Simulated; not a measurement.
A made-up structure of C3H5N, singlet:

```
atom    x (Å)    y (Å)    z (Å)
  C1  -0.2198   1.7836  -0.8343
  C2   0.2245   0.5994  -0.5004
  N3   0.1234  -1.4189   0.7015
  C4   0.6982  -0.4847  -0.2428
  H5  -0.9085   1.8956  -1.6606
  H6   0.1005   2.6605  -0.2882
  H7   0.8151  -1.6210   1.4233
  H8  -0.0753  -2.2936   0.2159
  H9  -0.7305  -1.0706   1.1373
```

It is relaxed with PBE-D4/def2-SVP and then PBE0-D4/def2-TZVP. Atoms count as bonded within 1.22 times the sum of their covalent radii (H–H: 0.88 Å). The end point is not checked to be a true minimum.

Question: Does its bonding change? (A judgement: the text doesn't fix the answer.)

Answer: Computed: No: no bond forms or breaks.

Where it ends: The first stage lowers the energy by 0.53 eV in 12 steps. It ends as C₃H₅N ([CH2][C][C][NH3]):
```xyz
9
angstrom
C -0.2415 1.7463 -0.7970
C 0.2886 0.5714 -0.5312
N 0.1244 -1.3886 0.6835
C 0.8850 -0.5601 -0.3384
H -0.9593 1.8744 -1.6012
H 0.0430 2.6342 -0.2412
H 0.7471 -1.6075 1.4585
H -0.1358 -2.2764 0.2589
H -0.7240 -0.9435 1.0598
```

Labels in which every atom is bracketed show which atoms are joined, not bond orders.

For scale, one of the runs: PBE0-D4/def2-TZVP relaxation, 154 basis functions, launched by `dft run in.yaml --threads 2 --pin off --events-out ev --progress --plain --max-ram 4352MiB`. The run took about 30 s on 2 CPU threads of an Arm Neoverse V1 (shared host).
